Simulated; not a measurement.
Born–Oppenheimer molecular dynamics of C2H2N2 (6 atoms, charge 0, multiplicity 1). It starts from a relaxed structure.

Computed with RKS PBE0-D4/def2-SVP.

```yaml
ensemble: NVT, Langevin thermostat
time_step: 1 fs
steps_asked: 250
set_temperature: 200 K
friction: 0.005 /fs
seed: 155263
```

First frame:

```xyz
6
Properties=species:S:1:pos:R:3
C -0.383 0.841 -0.195
N -0.538 -0.422 -0.190
C 0.431 -1.244 0.211
N 1.205 -2.048 0.539
H 0.544 1.345 0.124
H -1.218 1.465 -0.537
```

Question: How far do the bonds stretch over the last three quarters of this one trajectory? (Pairs bonded in most of those frames.)

Answer: 
| bond | mean (Å) | spread (Å) | shortest | longest |
| --- | --- | --- | --- | --- |
| C1–N2 | 1.274 | 0.013 | 1.25 | 1.30 |
| C1–H5 | 1.104 | 0.017 | 1.07 | 1.14 |
| C1–H6 | 1.098 | 0.009 | 1.08 | 1.12 |
| N2–C3 | 1.336 | 0.027 | 1.28 | 1.39 |
| C3–N4 | 1.164 | 0.010 | 1.14 | 1.19 |

Mean temperature of the second half: 157 K. The mean temperature of the second half is 22 % below the set value. A run of 0.25 ps of so small a system gives no equilibrium averages.

Run time: 8 min on 1 thread of Intel(R) Xeon(R) Processor @ 2.70GHz, on a shared host, peak memory 0.12 GiB.
